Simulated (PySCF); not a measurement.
Someone meant to run DF-MP2/cc-pVDZ run with PySCF on C$_{3}$H$_{6}$Cl (SMILES [CH2-]CCCl), charge -1, singlet, at the geometry of the source list.

Input for PySCF:
```python
from pyscf import gto, scf, mp

mol = gto.M(
    atom='''
C     0.049790   -0.684144    0.000000
C     1.522748   -0.286968    0.000000
C    -0.842839    0.541121    0.000000
H    -0.179108   -1.293917    0.879201
H    -0.179108   -1.293917   -0.879201
Cl   -2.575649    0.097943    0.000000
H     1.772043    0.305904   -0.884730
H     1.772043    0.305904    0.884730
H    -0.669958    1.154036    0.886460
H    -0.669958    1.154036   -0.886460
''',
    basis='cc-pvdz',
    charge=-1,
    spin=0,
    verbose=4,
)

mf = scf.RHF(mol)
mf = mf.density_fit(auxbasis='def2-universal-jkfit')
mf.kernel()

pt = mp.MP2(mf)
pt.kernel(8)
print('E(MP2) = %.10f' % pt.e_tot)
```

Output, abridged:

```
PySCF version 2.14.0

[INPUT] verbose = 4
[INPUT] num. atoms = 10
[INPUT] num. electrons = 42
[INPUT] charge = -1
[INPUT] spin (= nelec alpha-beta = 2S) = 0
[INPUT] symmetry False subgroup None
[INPUT] Mole.unit = angstrom
[INPUT] Symbol           X                Y                Z      unit          X                Y                Z       unit  Magmom
[INPUT]  1 C      0.049790000000  -0.684144000000   0.000000000000 AA    0.094089463742  -1.292844789764   0.000000000000 Bohr   0.0
[INPUT]  2 C      1.522748000000  -0.286968000000   0.000000000000 AA    2.877576676729  -0.542290926514   0.000000000000 Bohr   0.0
[INPUT]  3 C     -0.842839000000   0.541121000000   0.000000000000 AA   -1.592734877102   1.022570490251   0.000000000000 Bohr   0.0
[INPUT]  4 H     -0.179108000000  -1.293917000000   0.879201000000 AA   -0.338465066719  -2.445148757919   1.661449098444 Bohr   0.0
[INPUT]  5 H     -0.179108000000  -1.293917000000  -0.879201000000 AA   -0.338465066719  -2.445148757919  -1.661449098444 Bohr   0.0
[INPUT]  6 Cl    -2.575649000000   0.097943000000   0.000000000000 AA   -4.867271203010   0.185085445818   0.000000000000 Bohr   0.0
[INPUT]  7 H      1.772043000000   0.305904000000  -0.884730000000 AA    3.348675950953   0.578074780409  -1.671897394186 Bohr   0.0
[INPUT]  8 H      1.772043000000   0.305904000000   0.884730000000 AA    3.348675950953   0.578074780409   1.671897394186 Bohr   0.0
[INPUT]  9 H     -0.669958000000   1.154036000000   0.886460000000 AA   -1.266037134961   2.180811977889   1.675166620382 Bohr   0.0
[INPUT] 10 H     -0.669958000000   1.154036000000  -0.886460000000 AA   -1.266037134961   2.180811977889  -1.675166620382 Bohr   0.0

nuclear repulsion = 150.483161698838
number of shells = 38
number of NR pGTOs = 161
number of NR cGTOs = 90
basis = cc-pvdz
ecp = {}

******** <class 'pyscf.df.df_jk.DFRHF'> ********
method = DFRHF
initial guess = minao
damping factor = 0
level_shift factor = 0
DIIS = <class 'pyscf.scf.diis.CDIIS'>
diis_start_cycle = 1
diis_space = 8
diis_damp = 0
SCF conv_tol = 1e-09
SCF conv_tol_grad = None
SCF max_cycles = 50
direct_scf = False
Set gradient conv threshold to 3.16228e-05
Initial guess from minao.
******** <class 'pyscf.df.df.DF'> ********
auxbasis = def2-universal-jkfit
init E= -576.954129796836
  HOMO = -0.144843603329571  LUMO = 0.098610235958676  gap/eV = 6.62472
cycle= 1 E= -576.437622801155  delta_E= 0.517  |g|= 0.46  |ddm|= 2.76
  HOMO = 0.0356905685704252  LUMO = 0.331084546771632  gap/eV = 8.03808
cycle= 2 E= -576.489517298322  delta_E= -0.0519  |g|= 0.228  |ddm|= 0.745
  HOMO = -0.0228030632099818  LUMO = 0.349868130561296  gap/eV = 10.14090
cycle= 3 E= -576.504313090172  delta_E= -0.0148  |g|= 0.0525  |ddm|= 0.309
  HOMO = -0.0223042609112012  LUMO = 0.347660213274612  gap/eV = 10.06725
cycle= 4 E= -576.505576250444  delta_E= -0.00126  |g|= 0.0119  |ddm|= 0.113
  HOMO = -0.0209957631702076  LUMO = 0.348528217217261  gap/eV = 10.05526
cycle= 5 E= -576.505691601177  delta_E= -0.000115  |g|= 0.00488  |ddm|= 0.0449
  HOMO = -0.021653157524788  LUMO = 0.348130649578493  gap/eV = 10.06233
cycle= 6 E= -576.505723277669  delta_E= -3.17e-05  |g|= 0.0017  |ddm|= 0.0331
  HOMO = -0.0215049378219292  LUMO = 0.348209553005763  gap/eV = 10.06044
cycle= 7 E= -576.505726933611  delta_E= -3.66e-06  |g|= 0.000563  |ddm|= 0.0121
  HOMO = -0.0216659860706927  LUMO = 0.348171907824426  gap/eV = 10.06380
cycle= 8 E= -576.505727258546  delta_E= -3.25e-07  |g|= 0.000176  |ddm|= 0.00343
  HOMO = -0.021647651937533  LUMO = 0.348168215178407  gap/eV = 10.06320
cycle= 9 E= -576.505727298784  delta_E= -4.02e-08  |g|= 5.52e-05  |ddm|= 0.00133
  HOMO = -0.0216454847164247  LUMO = 0.348166646665165  gap/eV = 10.06310
cycle= 10 E= -576.505727303358  delta_E= -4.57e-09  |g|= 1.92e-05  |ddm|= 0.000464
  HOMO = -0.0216446764074458  LUMO = 0.348165931967552  gap/eV = 10.06306
cycle= 11 E= -576.50572730389  delta_E= -5.33e-10  |g|= 4.72e-06  |ddm|= 0.00018
  HOMO = -0.0216447541218088  LUMO = 0.348165940023755  gap/eV = 10.06306
Extra cycle  E= -576.505727303901  delta_E= -1.11e-11  |g|= 2.35e-06  |ddm|= 1.72e-05
converged SCF energy = -576.505727303901

******** <class 'pyscf.mp.dfmp2.DFRMP2'> ********
nocc = 21, nmo = 90
E(DFRMP2) = -577.098557466773  E_corr = -0.59283016287195
E(SCS-DFRMP2) = -577.090437614054  E_corr = -0.584710310152132
E_corr(same-spin) = -0.146176021493317
E_corr(oppo-spin) = -0.446654141378633
E(MP2) = -577.0985574668
```

Problem. Diagnose this run.

Solution. The core count was passed to kernel() in place of the constructor. The run ends without an error, but with the wrong result: -577.09856 Eh against -577.08470 Eh for the correct input (-8.70 kcal/mol). Signs: MP2 correlation energy -0.5928 Eh in place of -0.5790 Eh. Mend: mp.MP2(mf, frozen=8).
```diff
-pt = mp.MP2(mf)
-pt.kernel(8)
+pt = mp.MP2(mf, frozen=8)
+pt.kernel()
 print('E(MP2) = %.10f' % pt.e_tot)
```
